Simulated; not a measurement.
The input, for the program:

```yaml
crystal:
  periodic: [false, false, false]
  atoms:
    - {symbol: C, position_ang: [0.000000, 0.000000, 0.000000]}
    - {symbol: S, position_ang: [0.000000, 0.000000, 2.693000]}
basis:
  gaussian: {orbitals: def2-SVP}
total_charge: 1
correlation: {active_space: {window: {electrons: 5, orbitals: 5}}}
magnetization: {spin_polarized: true, initial_magnetization: 3}
```

```sh
$ dft run in.yaml --threads 1 --pin off --events-out ev --progress --plain --max-ram 2393MiB
```

**Question.** One thing in this input was set wrong on purpose, beside settings that are merely unusual. What is the gravest fault, and what does the program do?

**Answer.** Active space on unrestricted orbitals. How the run ends: refused.
```
Error: invalid value for `correlation.active_space`: it starts from restricted Hartree–Fock orbitals; set hamiltonian.xc: hf without magnetization.spin_polarized
```

Time and hardware: the run behind this (2 atoms in its input) lasted 0.03 s of wall time on one thread of Arm Neoverse V2. The host was shared, and the program was a development build.
